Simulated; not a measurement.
Si, septet (a higher spin typed on purpose: the atom's ground state is a triplet, and with only four valence electrons a septet needs a hole in the 2p core shell, so this is a highly excited state).

The program was given this input:
Input:
```yaml
crystal:
  periodic: [false, false, false]
  atoms:
    - {symbol: Si, position_ang: [0.00000000, 0.00000000, 0.00000000]}
basis:
  gaussian:
    orbitals: aug-cc-pVDZ
hamiltonian:
  xc: pbe
magnetization: {spin_polarized: false, initial_magnetization: 6}
```

Question: What does this run give for the total energy and number of basis functions?

Answer: 
```json
{
 "total_energy": "-285.1012 Eh",
 "number_of_basis_functions": "27"
}
```
